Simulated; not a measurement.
Species: C2H4N, charge 0, multiplicity 2. It need not be the lowest isomer of its formula. 
Coordinates optimised at B3LYP-D3(BJ)/def2-TZVP:
```xyz
7

C     -0.0055    -0.3400     0.7380
N      0.0239     0.9117    -0.0030
C     -0.0125    -0.3447    -0.7357
H     -0.9209    -0.5404     1.2869
H     -0.9331    -0.5486    -1.2745
H      0.9033    -0.5884     1.2783
H      0.8910    -0.5965    -1.2831
```
Charge 0, spin multiplicity 2.

Basis-set convergence of Hartree-Fock and MP2 correlation energies (hartree) with the program. Valence correlation only, unless marked. UHF or UKS for open shells. No spin-orbit coupling. No relativistic terms.

```tsv
basis	functions	E(HF)	E(corr, MP2)
cc-pVDZ	-	-132.43964	-0.40587
cc-pVTZ	146	___	___
```

Task: Fill in the missing entries.

Result: 
- cc-pVTZ, E(HF): -132.47643
- cc-pVTZ, E(corr, MP2): -0.50178
